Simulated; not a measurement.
Reaction: CH4S (SMILES CS) → CH3S (SMILES C[S], doublet) + H (doublet) (the H-S bond breaks)
Each species at its own B3LYP-D3(BJ)/def2-TZVP minimum.

Property: bond dissociation energy (enthalpy at 298 K, B3LYP-D3(BJ) rigid-rotor harmonic-oscillator terms), in kJ/mol. Open shells are spin-unrestricted; no spin-orbit coupling. CBS(X,Y): correlation extrapolated as X^-3, Hartree-Fock from the larger set (Q,5: extrapolated as (X+1)exp(-9√X)). A bracket is a step between two methods taken in the basis named. Functionals run without relativity, which enters their misses. 'core' is core correlation in cc-pwCVTZ (1s frozen past Ne), 'X2C' scalar relativity in cc-pVTZ-DK, both at CCSD(T). For partners of very few electrons the exact lower level stands in for a higher one.

CCSD(T)/CBS(cc-pV(Q+d)Z,cc-pV(5+d)Z) + [CCSDT(Q) - CCSD(T)]/cc-pV(D+d)Z + core + X2C gives 364.2 kJ/mol.

Task: What does PBE/def2-TZVPD give here, and how do the other levels compare?

Result: PBE gives 349.4 kJ/mol, 14.8 kJ/mol below it. Differences of the others: B3LYP/def2-TZVPD -12.8; PBE0/def2-TZVPD -16.0; CCSD(T)/CBS(cc-pV(Q+d)Z,cc-pV(5+d)Z) + core + X2C -0.1 kJ/mol. Nearer than PBE: B3LYP/def2-TZVPD, CCSD(T)/CBS(cc-pV(Q+d)Z,cc-pV(5+d)Z) + core + X2C.
